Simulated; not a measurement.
1T (CdI2-type) ZrS2 was calculated with PBEsol (PAW).

Settings: plane-wave cutoff 520 eV, 12×12×6 k mesh (along the axes of the cell as run), perturbation theory, force constants from a 6×6×2 q mesh, scalar-relativistic PAW data made under PBE.

Q: Predict the zero-point energy.

A: 
zero-point energy: 0.040 eV/atom

Note: the cell comes from a level without a dispersion term, which matters for the spacing of layers, chains or molecules; the cell has widely spaced layers and the level no dispersion term, so their spacing and the moduli can rest on weak binding.

It cost very roughly 80 core-minutes of CPU time.
